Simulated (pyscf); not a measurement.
Concerted two-bond exchange: H₃Si–Si(SiH₃)(Cl)–Cl + silyl (SiH₃•) → H₃Si–Si•(SiH₃)–Cl + H₃Si–Cl

Gas phase, doublet surface, charge 0. Bonds broken: Si2–Si4, Si2–Cl15. Bonds formed: Si2–Si3, Si4–Cl15. Optimised with ωB97X-D3(BJ)/def2-SVP in PySCF.

Transition state (Å):

```xyz
15

Cl     1.2354     2.2754     0.2736
Si     0.3461     0.4054     0.2188
Si    -1.0045     0.4228     2.1556
Si    -1.7299     0.2513    -1.2012
Si     1.8882    -1.3290     0.2858
H     -0.1353     0.2615     3.3595
H     -1.9650    -0.7168     2.0790
H     -1.7417     1.7142     2.2185
H     -2.5544     1.0051    -0.1921
H     -1.9674    -1.2069    -1.0277
H     -2.2076     0.7569    -2.5107
H      1.2129    -2.5551    -0.2283
H      2.3307    -1.5757     1.6910
H      3.0557    -0.9753    -0.5647
Cl     0.4898     0.1700    -2.2748
```

One imaginary mode, 206i cm⁻¹; descent along it reached the two sides named, in the forms told below.

```
bond      change  reactant side (Å)  saddle  product side
--------  ------  -----------------  ------  ------------
Si2–Si4   breaks              2.328   2.520           3.5
Si2–Cl15  breaks              2.099   2.509           3.6
Si2–Si3    forms                3.1   2.361         2.326
Si4–Cl15   forms                3.4   2.467         2.072
```

Electronic energies relative to the separated reactants (kJ/mol):

```csv
level,barrier,reaction energy,reverse barrier
ωB97X-D3(BJ)/def2-TZVP,37.9,-27.6,65.5
PBE/def2-TZVP,43.6,-25.8,69.3
r²SCAN/def2-TZVP,52.8,-22.3,75.1
B3LYP-D3(BJ)/def2-TZVP,53.7,-22.6,76.3
PBE0-D3(BJ)/def2-TZVP,42.8,-21.3,64.1
M06-2X/def2-TZVP,67.1,-21.4,88.4
ωB97M-D3(BJ)/def2-TZVP,61.0,-23.9,85.0
HF/def2-TZVP,164.3,-24.2,188.4
```

With ωB97M-D3(BJ)/def2-TZVP energies and thermal terms (ideal gas, 1 atm, RRHO with modes under 100 cm⁻¹ raised to 100, one conformer, R ln 2 for chiral ones without a mode under 150 cm⁻¹), in kJ/mol:

```
T (K)   ΔH‡    ΔG‡     ΔH     ΔG
-----  ----  -----  -----  -----
298    66.6  114.5  -19.0  -23.2
600    67.7  162.7  -20.9  -26.5
900    69.7  209.8  -21.8  -29.1
1200   71.9  256.2  -22.3  -31.5
```

On the reactant side the descent ends in a complex (not fully relaxed), 23.4 kJ/mol under the separated species and 61.3 kJ/mol under the saddle at ωB97X-D3(BJ)/def2-TZVP. On the product side the descent ends in a complex, 17.8 kJ/mol under the separated species and 83.3 kJ/mol under the saddle at ωB97X-D3(BJ)/def2-TZVP. One saddle was located; it need not be the lowest between these sides.
